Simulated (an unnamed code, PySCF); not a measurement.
Molecule: allene, C$_{3}$H$_{4}$ (charge 0, singlet). SMILES: C=C=C
Geometry: optimised at B3LYP-D3(BJ)/def2-TZVP (unnamed code).

B3LYP/LANL2DZ beside other levels, property by property. Terms: no dispersion term unless named; LANL2DZ all-electron up to Ne; 6-31G* and kin with 6d, 5d where marked; no spin-orbit coupling; non-relativistic; atomisation electronic, to ground-state atoms; frozen cores in correlated levels; UHF or UKS for open shells. CBS(X,Y): correlation extrapolated as X^-3; Hartree-Fock from the larger set. The bracket is a focal-point correction in the basis named. Ab initio and DFT rows: single points at B3LYP-D3(BJ) geometries (unnamed code), with unscaled harmonic terms from B3LYP/6-31G* at its own minima, enthalpies of formation by atomisation with measured atoms. Anions need diffuse functions, which STO-3G, LANL2DZ, def2-SVP, cc-pVDZ and Pople sets without + lack.

Measured values: Active Thermochemical Tables 1.112 (ions: stationary electron), as tabulated in the package chemicals; they hold spin-orbit and core effects, anharmonicity. Coupled cluster (unnamed code) is a level with limits of its own, used here on species with T1 under 0.025 (0.045 for open shells) and stable references: RI-MP2/CBS(aug-cc-pVTZ,aug-cc-pVQZ)+[CCSD(T)-MP2]/aug-cc-pVTZ.

| property | B3LYP/LANL2DZ (unnamed code) | BP86/def2-SVP (PySCF) | MP2/6-31G* (unnamed code) | B3LYP/def2-TZVPD (unnamed code) | to compare with |
|---|---|---|---|---|---|
| atomisation energy (kcal/mol) | 679.8 | 730.7 | 653.8 | 703.7 | 701.6 coupled cluster |
| enthalpy of formation at 298 K (kcal/mol) | 69.6 | 18.7 | 95.7 | 45.8 | 45.4 measured |
| deprotonation enthalpy (C-H bond) at 298 K, to [CH-]=C=C + H+ (kcal/mol) | 392.5 | 389.3 | 399.6 | 383.4 | 383.0 coupled cluster |

As the rows show:
- atomisation energy: B3LYP/LANL2DZ lies 21.8 kcal/mol below coupled cluster.
- enthalpy of formation at 298 K: B3LYP/LANL2DZ lies 24.2 kcal/mol above the measured value.
- deprotonation enthalpy (C-H bond) at 298 K, to [CH-]=C=C + H+: B3LYP/LANL2DZ lies 9.5 kcal/mol above coupled cluster.

The properties are those with a value to compare with, at most eight drawn at random. No case is left out for the size of its miss. Left out are saddle points of the reference geometry, anions that the best level run finds unbound, excited spin states, species near biochemistry, cases with under five habitual levels, runs that failed or whose electronic state is in doubt, and table entries that another table contradicts.
